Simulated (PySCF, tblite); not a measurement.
# CHN: protonation, NMR shifts, electronic excitations

What do calculations give for the protonation, NMR shifts, electronic excitations of CHN (`C#N`)?

Computed with tblite 0.8.0 and PySCF 2.14.0 and routines of our own; the level stands in each step. Atoms count from 0.

### Step 1. The starting structure

3 atoms, charge 0, multiplicity 1; geometry from: start built from the parent or by distance geometry.

### Step 2. Geometry optimisation with GFN2-xTB

What the job is given:

```
{"job": {"kind": "relax", "xc": "GFN2-xTB", "basis": "xTB"}, "charge": 0, "multiplicity": 1}
C     -0.012400    -0.002900    -0.005300
N      1.116800     0.022400    -0.023000
H     -1.081400    -0.024600     0.003200
```

Launch:

```
$ OMP_NUM_THREADS=1 python redox_run.py task.json out
```

The driver reads the jobs from task.json and runs them one after another.

The log of the run:

```text
step      E/eV     max force
  0    -149.76696    1.444
  1    -149.71983    3.930
  2    -149.77313    0.131
  3    -149.77323    0.029
  4    -149.77325    0.018
  5    -149.77326    0.013
  6    -149.77327    0.012
  7    -149.77327    0.005
```

Relaxation path: (the energy doesn't fall at every step)

```
step  energy from step 0 (eV)  largest force (eV/Å)
   0                   0.0000                1.4442
   1                   0.0471                3.9298
   2                  -0.0062                0.1307
   3                  -0.0063                0.0288
   4                  -0.0063                0.0183
   5                  -0.0063                0.0127
   6                  -0.0063                0.0122
   7                  -0.0063                0.0050
```

Distances of close pairs at the start and the end, largest changes first:

```
 bond  before (Å)  after (Å)  change (Å)
C0–H2       1.069      1.058      -0.011
C0–N1       1.130      1.138      +0.008
```

The end geometry stands in the next job.

### Step 3. Harmonic vibrations with GFN2-xTB

What the job is given:

```
{"job": {"kind": "ir", "xc": "GFN2-xTB", "basis": "xTB"}, "charge": 0, "multiplicity": 1}
C     -0.018772    -0.002262    -0.008037
N      1.118531     0.022113    -0.021687
H     -1.076797    -0.024927     0.004618
```

The log of the run:

```text
mode    cm-1     km/mol
  1     776.5     10.30
  2     776.6     10.30
  3    2295.5     25.50
  4    3288.1      9.23
ZPE 42.687  H(298)-E 51.812  G(298)-E -8.127 kJ/mol  S 201.04 J/(mol K)
```

The strongest bands and the atoms that carry them (share of the mass-weighted mode):

```
cm⁻¹  km/mol                      atoms
 776    10.3           H2 73 %, C0 23 %
 777    10.3           H2 73 %, C0 23 %
2296    25.5  N1 47 %, C0 40 %, H2 13 %
3288     9.2           H2 83 %, C0 15 %
```

### Step 4. Relaxing the molecule at PBE0-D3(BJ)/def2-SVP

What the job is given:

```
{"job": {"xc": "PBE0", "basis": "def2-SVP", "d3": "d3bj", "grid": 1, "kind": "geom"}, "charge": 0, "multiplicity": 1}
C     -0.018772    -0.002262    -0.008037
N      1.118531     0.022113    -0.021687
H     -1.076797    -0.024927     0.004618
```

The log of the run:

```text
step   0  E = -93.23654103  max force = 0.042475
step   1  E = -93.23750402  max force = 0.002247
step   2  E = -93.23750704  max force = 0.000301
optimisation converged
```

Wall time 0.91 s (1 thread of Arm Neoverse V1, shared host).

The steps of the relaxation:

```
step  energy from step 0 (eV)  largest force component (eV/Å)
   0                   0.0000                          2.1842
   1                  -0.0262                          0.1155
   2                  -0.0263                          0.0155
```

Distances of close pairs at the start and the end, largest changes first:

```
 bond  before (Å)  after (Å)  change (Å)
C0–H2       1.058      1.079      +0.021
C0–N1       1.138      1.154      +0.016
```

The final coordinates are the input of the step that follows.

```
                         at the end point           value
  point group (found at 0.08 Å tolerance)           Cinfv
rotational constants (GHz, main isotopes)  44.291, 44.291
                        dipole moment (D)            2.90
```

### Step 5. Harmonic vibrations (CHN): PBE0-D3(BJ)/def2-SVP

What the job is given:

```
{"job": {"xc": "PBE0", "basis": "def2-SVP", "d3": "d3bj", "grid": 2, "kind": "hessian"}, "charge": 0, "multiplicity": 1}
C     -0.017268    -0.002243    -0.008052
N      1.136236     0.023059    -0.022237
H     -1.096317    -0.025846     0.005178
```

The log of the run:

```text
coarse grid: 2768 points
cycle   1  E = -93.1920722426  dE =  1.063e-01  |g| = 3.564e-01  |ddm| = 1.897e+00
cycle   2  E = -93.0577535337  dE =  1.343e-01  |g| = 8.472e-01  |ddm| = 7.836e-01
cycle   3  E = -93.2264097905  dE = -1.687e-01  |g| = 3.414e-02  |ddm| = 5.357e-01
cycle   4  E = -93.2267039611  dE = -2.942e-04  |g| = 1.288e-02  |ddm| = 4.391e-02
cycle   5  E = -93.2267452787  dE = -4.132e-05  |g| = 7.294e-04  |ddm| = 1.258e-02
cycle   6  E = -93.2267454107  dE = -1.319e-07  |g| = 2.018e-04  |ddm| = 7.943e-04
final grid: 27576 points
cycle   7  E = -93.2375129482  dE = -4.583e-06  |g| = 2.168e-03  |ddm| = 6.963e-03
cycle   8  E = -93.2375128544  dE =  9.372e-08  |g| = 2.427e-03  |ddm| = 3.953e-03
cycle   9  E = -93.2375139335  dE = -1.079e-06  |g| = 1.219e-03  |ddm| = 2.166e-03
cycle  10  E = -93.2375142682  dE = -3.347e-07  |g| = 2.263e-05  |ddm| = 7.860e-04
cycle  11  E = -93.2375142683  dE = -9.990e-11  |g| = 5.769e-06  |ddm| = 2.097e-05
converged SCF energy = -93.2375142683

mode    cm-1
  1     771.4
  2     771.4
  3    2241.9
  4    3475.4
ZPE 43.425  H(298)-E 52.559  G(298)-E -7.466 kJ/mol  S 201.33 J/(mol K)
```

Run time: 2.3 s. Hardware: 1 thread of Arm Neoverse V1, shared host.

Zero-point energy 43.42 kJ/mol (xTB gave 42.69).

### Step 6. Single point (CHN): wB97X-D3(BJ)/def2-TZVP

Geometry: PBE0-D3(BJ)/def2-SVP.

What the job is given:

```
{"job": {"kind": "sp", "xc": "wB97X", "basis": "def2-TZVP", "d3": "d3bj", "grid": 2}, "charge": 0, "multiplicity": 1}
C     -0.017268    -0.002243    -0.008052
N      1.136236     0.023059    -0.022237
H     -1.096317    -0.025846     0.005178
```

The log of the run:

```text
coarse grid: 2768 points
cycle   1  E = -93.4448787525  dE =  7.624e-02  |g| = 4.297e-01  |ddm| = 1.378e+00
cycle   2  E = -93.4015397392  dE =  4.334e-02  |g| = 6.802e-01  |ddm| = 5.160e-01
cycle   3  E = -93.4951321910  dE = -9.359e-02  |g| = 3.334e-02  |ddm| = 2.930e-01
cycle   4  E = -93.4954202182  dE = -2.880e-04  |g| = 5.562e-03  |ddm| = 3.214e-02
cycle   5  E = -93.4954351166  dE = -1.490e-05  |g| = 1.408e-03  |ddm| = 9.910e-03
cycle   6  E = -93.4954358777  dE = -7.610e-07  |g| = 4.649e-04  |ddm| = 2.126e-03
final grid: 27576 points
cycle   7  E = -93.4895455670  dE = -1.096e-05  |g| = 1.078e-03  |ddm| = 1.655e-02
cycle   8  E = -93.4895457472  dE = -1.802e-07  |g| = 8.967e-04  |ddm| = 1.359e-03
cycle   9  E = -93.4895458848  dE = -1.375e-07  |g| = 3.528e-04  |ddm| = 5.300e-04
cycle  10  E = -93.4895459139  dE = -2.913e-08  |g| = 7.732e-05  |ddm| = 2.219e-04
cycle  11  E = -93.4895459156  dE = -1.727e-09  |g| = 1.300e-05  |ddm| = 7.354e-05
converged SCF energy = -93.4895459156
```

Wall time 0.55 s (1 thread of Arm Neoverse V1, shared host).

### Step 7. Relaxing the molecule with GFN2-xTB

This step treats CH₂N+, `C#[NH+]`.

What the job is given:

```
{"job": {"kind": "relax", "xc": "GFN2-xTB", "basis": "xTB"}, "charge": 1, "multiplicity": 1}
C     -0.001000    -0.008400    -0.013300
N      1.125500     0.031700    -0.045300
H     -1.078900    -0.033500     0.008400
H      1.540700    -0.734500    -0.608300
```

The log of the run:

```text
step      E/eV     max force
  0    -149.22728    3.749
  1    -149.09688    7.623
  2    -149.42727    2.500
  3    -149.61882    2.691
  4    -149.96959    4.824
  5    -150.09412    2.314
  6    -150.18494    0.853
  7    -150.23605    0.667
  8    -150.30728    0.469
  9    -150.31665    0.502
 10    -150.31942    0.393
 11    -150.32132    0.223
 12    -150.32401    0.208
 13    -150.32497    0.136
 14    -150.32514    0.034
 15    -150.32515    0.005
```

Along the way: (the energy doesn't fall at every step)

```
step  energy from step 0 (eV)  largest force (eV/Å)
   0                   0.0000                3.7485
   1                   0.1304                7.6229
   2                  -0.2000                2.5005
   3                  -0.3915                2.6907
   4                  -0.7423                4.8236
   5                  -0.8668                2.3137
   6                  -0.9577                0.8534
   7                  -1.0088                0.6665
   8                  -1.0800                0.4691
   9                  -1.0894                0.5016
  10                  -1.0921                0.3931
  11                  -1.0940                0.2226
  12                  -1.0967                0.2080
  13                  -1.0977                0.1358
  14                  -1.0979                0.0344
  15                  -1.0979                0.0051
```

Close pairs (by a distance rule), those that changed most:

```
 bond  before (Å)  after (Å)  change (Å)
N1–H3       1.038      1.016      -0.022
C0–N1       1.128      1.133      +0.005
C0–H2       1.078      1.074      -0.004
```

The next job starts from the end point, and lists it.

### Step 8. Vibrational analysis with GFN2-xTB

What the job is given:

```
{"job": {"kind": "ir", "xc": "GFN2-xTB", "basis": "xTB"}, "charge": 1, "multiplicity": 1}
C     -0.128389    -0.060079    -0.050591
N      0.949482    -0.319068    -0.284686
H     -1.150449     0.186034     0.171113
H      1.915662    -0.551454    -0.494393
```

The log of the run:

```text
mode    cm-1     km/mol
  1     592.0     67.33
  2     592.0     67.32
  3     825.6    189.04
  4     825.7    189.05
  5    2255.1     20.48
  6    3121.3    474.53
  7    3371.3    258.41
ZPE 69.282  H(298)-E 79.197  G(298)-E 17.564 kJ/mol  S 206.72 J/(mol K)
```

Which atoms move in the most intense modes:

```
cm⁻¹  km/mol                               atoms
 592    67.3  H3 52 %, N1 21 %, C0 15 %, H2 12 %
 592    67.3  H3 52 %, N1 21 %, C0 15 %, H2 12 %
 826   189.0                    H2 63 %, H3 27 %
 826   189.1                    H2 63 %, H3 27 %
2255    20.5           C0 38 %, N1 36 %, H2 17 %
3121   474.5           H2 74 %, C0 15 %, H3 11 %
3371   258.4                    H3 77 %, N1 14 %
```

### Step 9. Geometry optimisation at PBE0-D3(BJ)/def2-SVP

This step treats CH2N+, `C#[NH+]`.

What the job is given:

```
{"job": {"xc": "PBE0", "basis": "def2-SVP", "d3": "d3bj", "grid": 1, "kind": "geom"}, "charge": 1, "multiplicity": 1}
C     -0.128389    -0.060079    -0.050591
N      0.949482    -0.319068    -0.284686
H     -1.150449     0.186034     0.171113
H      1.915662    -0.551454    -0.494393
```

The log of the run:

```text
step   0  E = -93.52249475  max force = 0.015286
step   1  E = -93.52291655  max force = 0.003349
step   2  E = -93.52292768  max force = 0.000158
optimisation converged
```

Run time: 0.88 s. Hardware: 1 thread of Arm Neoverse V1, shared host.

The steps of the relaxation:

```
step  energy from step 0 (eV)  largest force component (eV/Å)
   0                   0.0000                          0.7860
   1                  -0.0115                          0.1722
   2                  -0.0118                          0.0081
```

Distances of close pairs at the start and the end, largest changes first:

```
 bond  before (Å)  after (Å)  change (Å)
C0–H2       1.074      1.096      +0.022
N1–H3       1.016      1.024      +0.008
C0–N1       1.133      1.138      +0.005
```

The next job starts from the end point, and lists it.

```
                         at the end point           value
  point group (found at 0.08 Å tolerance)           Cinfv
rotational constants (GHz, main isotopes)  36.817, 36.817
```

### Step 10. Harmonic vibrations (CH₂N+): PBE0-D3(BJ)/def2-SVP

What the job is given:

```
{"job": {"xc": "PBE0", "basis": "def2-SVP", "d3": "d3bj", "grid": 2, "kind": "hessian"}, "charge": 1, "multiplicity": 1}
C     -0.127168    -0.059696    -0.049803
N      0.954597    -0.321015    -0.286901
H     -1.169427     0.191878     0.178115
H      1.928078    -0.556014    -0.499831
```

The log of the run:

```text
coarse grid: 3392 points
cycle   1  E = -93.4984491119  dE =  5.160e-01  |g| = 2.151e-01  |ddm| = 2.028e+00
cycle   2  E = -93.4973196919  dE =  1.129e-03  |g| = 2.615e-01  |ddm| = 3.579e-01
cycle   3  E = -93.5096360364  dE = -1.232e-02  |g| = 1.222e-01  |ddm| = 2.292e-01
cycle   4  E = -93.5127599821  dE = -3.124e-03  |g| = 1.077e-02  |ddm| = 7.206e-02
cycle   5  E = -93.5127881802  dE = -2.820e-05  |g| = 2.130e-03  |ddm| = 1.052e-02
cycle   6  E = -93.5127892297  dE = -1.049e-06  |g| = 1.394e-04  |ddm| = 1.990e-03
final grid: 32944 points
cycle   7  E = -93.5229293780  dE = -7.400e-06  |g| = 2.199e-03  |ddm| = 8.341e-03
cycle   8  E = -93.5229300838  dE = -7.058e-07  |g| = 1.557e-03  |ddm| = 3.590e-03
cycle   9  E = -93.5229306918  dE = -6.080e-07  |g| = 2.023e-04  |ddm| = 1.404e-03
cycle  10  E = -93.5229306928  dE = -9.456e-10  |g| = 1.896e-04  |ddm| = 2.254e-04
cycle  11  E = -93.5229307006  dE = -7.849e-09  |g| = 4.667e-06  |ddm| = 1.125e-04
cycle  12  E = -93.5229307006  dE = -4.292e-12  |g| = 1.494e-07  |ddm| = 2.740e-06
converged SCF energy = -93.5229307006

mode    cm-1
  1     739.5
  2     739.5
  3     833.2
  4     833.2
  5    2276.8
  6    3327.4
  7    3647.5
ZPE 74.152  H(298)-E 83.706  G(298)-E 22.555 kJ/mol  S 205.10 J/(mol K)
```

Wall time 3.8 s (1 thread of Arm Neoverse V1, shared host); peak memory 0.56 GiB.

Zero-point energy 74.15 kJ/mol (xTB gave 69.28).

### Step 11. Single point (CH₂N+): wB97X-D3(BJ)/def2-TZVP

Geometry: PBE0-D3(BJ)/def2-SVP.

What the job is given:

```
{"job": {"kind": "sp", "xc": "wB97X", "basis": "def2-TZVP", "d3": "d3bj", "grid": 2}, "charge": 1, "multiplicity": 1}
C     -0.127168    -0.059696    -0.049803
N      0.954597    -0.321015    -0.286901
H     -1.169427     0.191878     0.178115
H      1.928078    -0.556014    -0.499831
```

The log of the run:

```text
coarse grid: 3392 points
cycle   1  E = -93.7462191246  dE =  5.294e-01  |g| = 3.136e-01  |ddm| = 1.490e+00
cycle   2  E = -93.7687790658  dE = -2.256e-02  |g| = 2.278e-01  |ddm| = 3.107e-01
cycle   3  E = -93.7773010145  dE = -8.522e-03  |g| = 1.000e-01  |ddm| = 1.327e-01
cycle   4  E = -93.7791287432  dE = -1.828e-03  |g| = 1.877e-02  |ddm| = 5.100e-02
cycle   5  E = -93.7791997324  dE = -7.099e-05  |g| = 2.019e-03  |ddm| = 1.276e-02
cycle   6  E = -93.7792007231  dE = -9.907e-07  |g| = 3.133e-04  |ddm| = 3.039e-03
final grid: 32944 points
cycle   7  E = -93.7724690020  dE = -1.399e-05  |g| = 1.184e-03  |ddm| = 1.812e-02
cycle   8  E = -93.7724690719  dE = -6.997e-08  |g| = 9.701e-04  |ddm| = 1.459e-03
cycle   9  E = -93.7724692331  dE = -1.612e-07  |g| = 3.603e-04  |ddm| = 5.198e-04
cycle  10  E = -93.7724692578  dE = -2.471e-08  |g| = 2.882e-05  |ddm| = 1.558e-04
cycle  11  E = -93.7724692580  dE = -1.984e-10  |g| = 6.223e-06  |ddm| = 2.058e-05
converged SCF energy = -93.7724692580
```

Run time: 0.65 s. Hardware: 1 thread of Arm Neoverse V1, shared host.

### Step 12. Single point (CHN): wB97X-D3(BJ)/def2-TZVP in acetone

Geometry: PBE0-D3(BJ)/def2-SVP.

What the job is given:

```
{"job": {"kind": "sp", "xc": "wB97X", "basis": "def2-TZVP", "d3": "d3bj", "grid": 2, "solvent": "acetone"}, "charge": 0, "multiplicity": 1}
C     -0.017268    -0.002243    -0.008052
N      1.136236     0.023059    -0.022237
H     -1.096317    -0.025846     0.005178
```

The log of the run:

```text
final grid: 27576 points
cycle   1  E = -93.4980301312  dE = -1.102e-03  |g| = 5.487e-02  |ddm| = 9.275e-02
cycle   2  E = -93.4977229048  dE =  3.072e-04  |g| = 6.911e-02  |ddm| = 6.667e-02
cycle   3  E = -93.4986725737  dE = -9.497e-04  |g| = 4.482e-03  |ddm| = 3.010e-02
cycle   4  E = -93.4986824952  dE = -9.922e-06  |g| = 4.722e-04  |ddm| = 1.616e-02
cycle   5  E = -93.4986825721  dE = -7.689e-08  |g| = 1.249e-04  |ddm| = 1.874e-03
cycle   6  E = -93.4986825772  dE = -5.138e-09  |g| = 1.587e-05  |ddm| = 5.364e-04
converged SCF energy = -93.4986825772
```

Wall time 0.48 s (1 thread of Arm Neoverse V1, shared host).

### Step 13. Single point (CH₂N+): wB97X-D3(BJ)/def2-TZVP in acetone

Geometry: PBE0-D3(BJ)/def2-SVP.

What the job is given:

```
{"job": {"kind": "sp", "xc": "wB97X", "basis": "def2-TZVP", "d3": "d3bj", "grid": 2, "solvent": "acetone"}, "charge": 1, "multiplicity": 1}
C     -0.127168    -0.059696    -0.049803
N      0.954597    -0.321015    -0.286901
H     -1.169427     0.191878     0.178115
H      1.928078    -0.556014    -0.499831
```

The log of the run:

```text
final grid: 32944 points
cycle   1  E = -93.8866449234  dE = -1.636e-04  |g| = 7.800e-03  |ddm| = 4.845e-02
cycle   2  E = -93.8866514928  dE = -6.569e-06  |g| = 7.312e-03  |ddm| = 1.030e-02
cycle   3  E = -93.8866618912  dE = -1.040e-05  |g| = 1.686e-03  |ddm| = 3.648e-03
cycle   4  E = -93.8866625274  dE = -6.362e-07  |g| = 3.583e-04  |ddm| = 1.325e-03
cycle   5  E = -93.8866625717  dE = -4.431e-08  |g| = 1.960e-05  |ddm| = 4.944e-04
cycle   6  E = -93.8866625719  dE = -1.920e-10  |g| = 2.957e-06  |ddm| = 5.051e-05
converged SCF energy = -93.8866625719
```

Wall time 0.62 s (1 thread of Arm Neoverse V1, shared host).

### Step 14. Single point (CHN): wB97X-D3(BJ)/def2-TZVP in tetrahydrofuran

Geometry: PBE0-D3(BJ)/def2-SVP.

What the job is given:

```
{"job": {"kind": "sp", "xc": "wB97X", "basis": "def2-TZVP", "d3": "d3bj", "grid": 2, "solvent": "tetrahydrofuran"}, "charge": 0, "multiplicity": 1}
C     -0.017268    -0.002243    -0.008052
N      1.136236     0.023059    -0.022237
H     -1.096317    -0.025846     0.005178
```

The log of the run:

```text
final grid: 27576 points
cycle   1  E = -93.4968868441  dE = -8.196e-04  |g| = 4.909e-02  |ddm| = 8.220e-02
cycle   2  E = -93.4966026977  dE =  2.841e-04  |g| = 6.317e-02  |ddm| = 5.882e-02
cycle   3  E = -93.4973945598  dE = -7.919e-04  |g| = 3.575e-03  |ddm| = 2.729e-02
cycle   4  E = -93.4974008471  dE = -6.287e-06  |g| = 4.145e-04  |ddm| = 1.307e-02
cycle   5  E = -93.4974009043  dE = -5.721e-08  |g| = 1.062e-04  |ddm| = 1.592e-03
cycle   6  E = -93.4974009080  dE = -3.642e-09  |g| = 1.295e-05  |ddm| = 4.495e-04
converged SCF energy = -93.4974009080
```

It took 0.48 s on 1 thread of Arm Neoverse V1, shared host.

### Step 15. Single point (CH2N+): wB97X-D3(BJ)/def2-TZVP in tetrahydrofuran

Geometry: PBE0-D3(BJ)/def2-SVP.

What the job is given:

```
{"job": {"kind": "sp", "xc": "wB97X", "basis": "def2-TZVP", "d3": "d3bj", "grid": 2, "solvent": "tetrahydrofuran"}, "charge": 1, "multiplicity": 1}
C     -0.127168    -0.059696    -0.049803
N      0.954597    -0.321015    -0.286901
H     -1.169427     0.191878     0.178115
H      1.928078    -0.556014    -0.499831
```

The log of the run:

```text
final grid: 32944 points
cycle   1  E = -93.8763225593  dE = -1.255e-04  |g| = 6.992e-03  |ddm| = 4.333e-02
cycle   2  E = -93.8763268655  dE = -4.306e-06  |g| = 6.801e-03  |ddm| = 9.131e-03
cycle   3  E = -93.8763358710  dE = -9.005e-06  |g| = 1.441e-03  |ddm| = 3.308e-03
cycle   4  E = -93.8763363340  dE = -4.630e-07  |g| = 3.075e-04  |ddm| = 1.141e-03
cycle   5  E = -93.8763363667  dE = -3.274e-08  |g| = 1.690e-05  |ddm| = 4.240e-04
cycle   6  E = -93.8763363669  dE = -1.444e-10  |g| = 2.536e-06  |ddm| = 4.273e-05
converged SCF energy = -93.8763363669
```

Wall time 0.62 s (1 thread of Arm Neoverse V1, shared host).

### Step 16. Protonation: wB97X-D3(BJ)/def2-TZVP

This step combines the energies above: geometries from PBE0-D3(BJ)/def2-SVP, zero-point and thermal terms from PBE0-D3(BJ)/def2-SVP.

What the job is given:

```
{"job": {"kind": "pa", "geom": {"xc": "PBE0", "basis": "def2-SVP", "d3": "d3bj", "grid": 1}, "hess": 1, "level": {"xc": "wB97X", "basis": "def2-TZVP", "d3": "d3bj", "solvents": ["acetone", "tetrahydrofuran"]}}, "charge": 0, "multiplicity": 1}
C     -0.017268    -0.002243    -0.008052
N      1.136236     0.023059    -0.022237
H     -1.096317    -0.025846     0.005178
```

Output (the driver's rows laid out field by field):

```text
protonation site by site, wB97X-D3(BJ)/def2-TZVP // PBE0-D3(BJ)/def2-SVP

row 1
  formula                 CH2N
  charge                  1
  multiplicity            1
  smiles                  C#[NH+]
  kept                    yes
  pieces                  1
  point_group             Cinfv
  atom                    1
  element                 N
  electronic              742.82
  enthalpy                717.87
  free_energy             686.51
  solution                acetone 962.34, tetrahydrofuran 938.59
  share_gas               1.0
  share_solution          acetone 1.0, tetrahydrofuran 1.0
```

Energy given off on adding a proton (kJ/mol, gas phase, 298 K for the thermal columns):

```
site  product  electronic  enthalpy  free energy
  N1  C#[NH+]       742.8     717.9        686.5
```

Free energies in a continuum (kJ/mol, same sign; the bare proton is left unsolvated, so these are no solution acidities or basicities): acetone: N1 962.3; tetrahydrofuran: N1 938.6.

(Continued in part 2 of 2.)
